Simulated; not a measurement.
Compare A (`C=C1CC1F`) with its isomer B (`CC1=C(F)C1`).

Isolated molecules relaxed with PBE0-D4/def2-TZVP; ΔE leaves out vibrations. CCSD(T)/CBS is the MP2 limit (def2-TZVPP, def2-QZVPP) plus CCSD(T) − MP2 in def2-TZVPP, frozen cores. Functionals use def2-TZVPP. B3LYP here is the variant with VWN-RPA as its local correlation; programs differ in this.

(1) Which isomer does CCSD(T)/CBS put lower? Give the gap. (An estimate is asked.)

(2) Give E(B) − E(A) in kcal/mol with LDA (SPW92), PBE-D4, HF/def2-TZVPP, PBE0-D4, MP2/def2-TZVPP, B3LYP-D4, r2SCAN-D4. (Estimate.)

(3) Does the order hold for the free energy at 298.15 K (harmonic terms from PBE0-D4)? (Best estimate.)

Largest T1 diagnostic: 0.011.

## Answers

(1) The program gave: A, by 12.9 kcal/mol.

(2) The program gave: LDA (SPW92) 11.6, PBE-D4 11.4, HF/def2-TZVPP 14.8, PBE0-D4 12.1, MP2/def2-TZVPP 10.9, B3LYP-D4 13.2, r2SCAN-D4 12.9. None reverses the order clearly.

(3) The program gave: Yes: G(B) − G(A) = +12.4 kcal/mol.

At CCSD(T), def2-SVP lies −1.7 kcal/mol from the extrapolated value and def2-TZVPP −0.3 kcal/mol. From BLYP to BHLYP (50 % exact exchange), in def2-TZVPP and without D4, E(B) − E(A) moves by +1.7 kcal/mol.

Wall-clock times of runs on species here (10 atoms): PBE0-D4/def2-TZVPP single point (2 runs), 3.3 to 3.8 s each; PBE0-D4/def2-TZVP vibrational analysis (2 runs), 3.1 to 4.7 min each. They ran on 2 threads of Arm Neoverse V1 or Intel Xeon Platinum 8259CL. The hosts were shared, and the program was a development build.
